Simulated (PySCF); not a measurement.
Molecule: `CCN=C=O`, C3H5NO.

Geometry:
```csv
atom,x (Å),y (Å),z (Å)
C1,-1.111,-0.379,0.067
C2,-0.161,0.805,0.011
N3,1.207,0.430,-0.124
C4,2.006,-0.460,-0.138
O5,2.865,-1.257,-0.168
H6,-2.149,-0.033,0.176
H7,-1.044,-0.980,-0.852
H8,-0.875,-1.031,0.922
H9,-0.424,1.465,-0.832
H10,-0.265,1.422,0.920
```

Spin–spin couplings on one PBE0-D3(BJ)/def2-SVP geometry, PySCF 2.14.0 with density-fitted response routines, gas phase, non-relativistic, equivalent pairs averaged (spin–dipole term only in couplings to heteroatoms); isotopes $^{13}$C, $^{1}$H, $^{15}$N; functional B3LYP.

**Question.** How do the couplings (Hz) change with the basis set? Times are CPU seconds on 1 thread of an Arm Neoverse V1, shared host. Far from the basis limit: 6-31G*, 6-31G-J, pcJ-0, def2-TZVP, cc-pVTZ.

**Answer.** 
```tsv
basis set	functions	$^{1}J$(C2,H9)	$^{1}J$(C1,H6)	$^{1}J$(N3,C4)	$^{1}J$(C1,C2)	$^{1}J$(C2,N3)	$^{2}J$(H9,H10)	$^{2}J$(H6,H7)	core-s
6-31G*	80	157.3	143.2	-52.5	47.9	-22.3	-17.9	-15.5	4.8
6-31G-J	80	152.6	138.5	-58.9	35.3	-15.1	-20.2	-17.0	5
pcJ-0	80	126.1	115.2	-43.5	26.7	-10.7	-16.8	-13.7	4.4
def2-TZVP	185	139.1	126.9	-62.3	34.1	-13.8	-14.8	-12.0	14
cc-pVTZ	220	129.7	119.2	-89.4	25.0	-11.3	-14.3	-11.4	19
aug-cc-pVTZ-J	330	148.4	135.4	-61.5	34.0	-14.2	-17.7	-14.3	38
```

The Fermi-contact term samples the wavefunction at the nucleus, which is why sets with added tight s functions (names with J) are made for couplings.
